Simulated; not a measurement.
Ideal-gas functions of `O=CNCF` at 500 K and 1 bar, from a frequency run at PBE0-D4/def2-TZVP.

Molar mass 77.06 g/mol, point group C1 (symmetry number 1), electronic degeneracy 1, moments of inertia 41.589, 155.504, 174.454 u Å². Harmonic wavenumbers (cm⁻¹, unscaled): 90, 225, 293, 543, 558, 754, 1011, 1039, 1048, 1136, 1232, 1306, 1422, 1433, 1491, 1543, 1833, 2975, 3092, 3164, 3651.

Use S(trans) = R[1.5 ln M + 2.5 ln T − 1.1517]; rotational temperatures θ = 24.2544 K / I; S(rot) = R[ln(√π/σ · √(T³/θAθBθC)) + 1.5]; for each mode x = 1.438777 ν̃/T, S = R[x/(eˣ − 1) − ln(1 − e⁻ˣ)] and H = RT x/(eˣ − 1); 1 cm⁻¹ = 0.0119627 kJ/mol; R = 8.31446 J/(mol·K).

Problem. By hand: the entropy, in J/(mol·K).

Solution. Translation 173.8. Rotation: θ = 0.5832, 0.156, 0.139 K, giving 112.9. Vibration, mode by mode: 19.57, 12.07, 9.98, 5.40, 5.22, 3.33, 1.86, 1.75, 1.71, 1.40, 1.12, 0.94, 0.72, 0.70, 0.61, 0.54, 0.27, 0.02, 0.01, 0.01, 0.00, in all 67.2. Electronic 0.0. Sum 353.9 J/(mol·K).

Problem. By hand: H − E and G − E in kJ/mol, counted from the electronic energy.

Solution. Zero-point energy ½ × 29839 × 0.0119627 = 178.5; thermal vibration 18.3; translation, rotation and pV give 4 RT = 16.6. H − E = 213.4 kJ/mol, and G − E = 213.4 − 500 × 353.9/1000 = 36.4 kJ/mol.

Vibration gives 19 % of the entropy, 19.6 J/(mol·K) of it from the mode under 150 cm⁻¹: soft modes count most, and the harmonic formula is weakest for them. The sum counts one conformer and one mirror image; others add a mixing term.

Wall-clock times of runs on this molecule (9 atoms): PBE0-D4/def2-TZVP relaxation, 81 s; PBE0-D4/def2-TZVP vibrational analysis, 2 min. They ran on 2 threads of AMD EPYC 7B13. The hosts were shared, so the times are rough. The program was a development build.
